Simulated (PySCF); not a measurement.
# One shape, several levels: CS2 (carbon disulfide)

Wanted: a comparison of 6 runs (B3LYP/6-31G*, B2PLYP/cc-pVTZ, CAM-B3LYP/cc-pVTZ, M06-2X/cc-pVTZ, PBE0/cc-pVTZ, r2SCAN/cc-pVTZ) of CS2 (carbon disulfide). The job is set up through a Python script.

The calculation is run with PySCF 2.14.0.

2 further runs of the same task are left out: 2 set aside as unsound or not needed. Runs told in other sessions of the task aren't counted.

### 1 The molecule

CS2 has 3 atoms, charge 0, and is taken as a singlet. As SMILES, `S=C=S`. The shape is that of a PBE0-D4/def2-TZVP optimisation.

Bond lengths: S1–C2 1.548 Å, C2–S3 1.548 Å. Angles: S1–C2–S3 180.0°.

### 2 A single-point energy at B3LYP/6-31G(d) (spherical functions) (run 1)

Contents of calc.py:

```python
from pyscf import gto, dft

mol = gto.M(
    atom='S 1.357000 -0.156000 0.729100; C -0.000000 -0.000000 -0.000000; S -1.357000 0.156000 -0.729100',
    charge=0,
    basis='6-31g*',
    verbose=3,
    max_memory=1860,
)

mf = dft.RKS(mol)
mf.xc = 'b3lyp'
mf.conv_tol = 1e-10
mf.grids.level = 5
mf.kernel()
if not mf.converged:
    mf = mf.newton().run(mf.mo_coeff, mf.mo_occ)

energy = mf.e_tot
print('E = %.10f Eh' % energy)
```

Run with:

```bash
$ OMP_NUM_THREADS=1 python calc.py
```

What it wrote:

```text
<dir> SyntaxWarning: invalid escape sequence '\W'
  S = {(paw_set(r)[0], bool(re.search(r"spin_orbit\W+true|paw_fr", str((r.get("files") or {}).get("input") or "")) or re.search("(?i)spin.orbit\W+(value\W+)?(true|yes)|value\W+spin-orbit", json.dumps(r.get("inputs"), default=str)))) for r in records}
converged SCF energy = -834.481917737229
E = -834.4819177372 Eh
```

It took 4.8 s on 1 thread of Arm Neoverse V1, shared host; peak memory 0.28 GiB.

### 3 The energy at B2PLYP/cc-pVTZ (run 2)

Contents of job.py:

```python
from pyscf import gto, dft, mp

system = gto.Mole()
system.atom = 'S 1.357000 -0.156000 0.729100; C -0.000000 -0.000000 -0.000000; S -1.357000 0.156000 -0.729100'
system.max_memory = 1860
system.verbose = 4
system.basis = 'cc-pvtz'
system.spin = 0
system.build()

calc0 = dft.RKS(system)
calc0.xc = '0.53*HF + 0.47*B88, 0.73*LYP'
calc0.conv_tol = 1e-10
calc0.grids.level = 5
calc0.kernel()
if not calc0.converged:
    calc0 = calc0.newton().run(calc0.mo_coeff, calc0.mo_occ)

pt = mp.MP2(calc0, frozen=11).run()
etot = calc0.e_tot + 0.27 * pt.e_corr
print('PT2 part  %.8f' % (0.27 * pt.e_corr))
print('Final energy', etot)
```

Run with:

```bash
$ OMP_NUM_THREADS=1 python job.py
```

What it wrote:

```text
<dir> SyntaxWarning: invalid escape sequence '\W'
  S = {(paw_set(r)[0], bool(re.search(r"spin_orbit\W+true|paw_fr", str((r.get("files") or {}).get("input") or "")) or re.search("(?i)spin.orbit\W+(value\W+)?(true|yes)|value\W+spin-orbit", json.dumps(r.get("inputs"), default=str)))) for r in records}

PySCF version 2.14.0

[... 71 lines left out ...]
converged SCF energy = -834.091365876826
[... 1 line left out ...]
******** <class 'pyscf.mp.mp2.RMP2'> ********
nocc = 8, nmo = 87
frozen orbitals 11
E(RMP2) = -834.716238789345  E_corr = -0.624872912518212
E(SCS-RMP2) = -834.695847878931  E_corr = -0.604482002104376
E_corr(same-spin) = -0.167729414904783
E_corr(oppo-spin) = -0.457143497613429
PT2 part  -0.16871569
Final energy -834.2600815632062
```

It took 11 s on 1 thread of Arm Neoverse V1, shared host; peak memory 0.48 GiB.

Run 3 isn't shown in full; the table further down has it.

### 4 A single-point energy at M06-2X/cc-pVTZ (run 4)

Contents of calc.py:

```python
# S=C=S
from pyscf import gto, dft

molecule = gto.M(
    atom='''
S      2.564358    -0.294797     1.377799
C      0.000000     0.000000     0.000000
S     -2.564358     0.294797    -1.377799
''',
    basis='cc-pvtz',
    unit='bohr',
    spin=0,
    charge=0,
    max_memory=1860,
    verbose=3,
)

mf = dft.RKS(molecule)
mf.xc = 'm06-2x'
mf.conv_tol = 1e-10
mf.grids.level = 5
mf.kernel()
if not mf.converged:
    mf = mf.newton().run(mf.mo_coeff, mf.mo_occ)

e_final = mf.e_tot
print('E(%s) = %.9f' % ('M06-2X', e_final))
```

Run with:

```bash
$ OMP_NUM_THREADS=1 python calc.py
```

What it wrote:

```text
<dir> SyntaxWarning: invalid escape sequence '\W'
  S = {(paw_set(r)[0], bool(re.search(r"spin_orbit\W+true|paw_fr", str((r.get("files") or {}).get("input") or "")) or re.search("(?i)spin.orbit\W+(value\W+)?(true|yes)|value\W+spin-orbit", json.dumps(r.get("inputs"), default=str)))) for r in records}
converged SCF energy = -834.486684034052
E(M06-2X) = -834.486684034
```

Wall time 22 s (1 thread of Arm Neoverse V1, shared host); peak memory 0.51 GiB.

Run 5 isn't shown in full; the table further down has it.

### 5 The energy at r2SCAN/cc-pVTZ (run 6)

Contents of calc.py:

```python
from pyscf import gto, dft

mol = gto.M(
    atom='''
S        1.357000      -0.156000       0.729100
C        0.000000       0.000000       0.000000
S       -1.357000       0.156000      -0.729100
''',
    verbose=4,
    max_memory=1860,
    basis='cc-pvtz',
)

mf = dft.RKS(mol, xc='r2scan')
mf.grids.level = 5
mf.conv_tol = 1e-10
mf.kernel()
if not mf.converged:
    mf = mf.newton().run(mf.mo_coeff, mf.mo_occ)

e_tot = mf.e_tot
print('E(%s) = %.9f' % ('R2SCAN', e_tot))
```

Run with:

```bash
$ OMP_NUM_THREADS=1 python calc.py
```

What it wrote:

```text
<dir> SyntaxWarning: invalid escape sequence '\W'
  S = {(paw_set(r)[0], bool(re.search(r"spin_orbit\W+true|paw_fr", str((r.get("files") or {}).get("input") or "")) or re.search("(?i)spin.orbit\W+(value\W+)?(true|yes)|value\W+spin-orbit", json.dumps(r.get("inputs"), default=str)))) for r in records}

PySCF version 2.14.0

[... 70 lines left out ...]
converged SCF energy = -834.466493541613
E(R2SCAN) = -834.466493542
```

Wall time 18 s (1 thread of Arm Neoverse V1, shared host); peak memory 0.51 GiB.

### 6 The series

```
run                               level  frozen core orbitals  energy (Eh)  dipole moment (D)  HOMO energy (eV)  LUMO energy (eV)  wall time
  1  B3LYP/6-31G* (spherical functions)                     –  -834.481918               0.00             -7.55             -1.96      4.8 s
  2                      B2PLYP/cc-pVTZ                    11  -834.260082               0.00             -8.62             -0.65       11 s
  3                   CAM-B3LYP/cc-pVTZ                     –  -834.530022               0.00             -8.97             -0.84       19 s
  4                      M06-2X/cc-pVTZ                     –  -834.486684               0.00             -8.80             -1.05       22 s
  5                        PBE0/cc-pVTZ                     –  -834.212320               0.00             -7.84             -1.93      9.9 s
  6                      r2SCAN/cc-pVTZ                     –  -834.466494               0.00             -7.04             -2.61       18 s
```

### 7 Outcome

| quantity | value |
| --- | --- |
| run 6: total energy | -834.46649 Eh |
| run 6: dipole moment | 0.00 D |
| run 6: HOMO energy | -7.04 eV |
| run 6: LUMO energy | -2.61 eV |
| run 6: HOMO–LUMO gap | 4.43 eV |

The HOMO–LUMO gap runs from 4.43 eV (r2SCAN/cc-pVTZ) to 8.13 eV (CAM-B3LYP/cc-pVTZ). Totals of different functionals can't be ranked against each other. All runs together took 85 s, the longest 22 s.
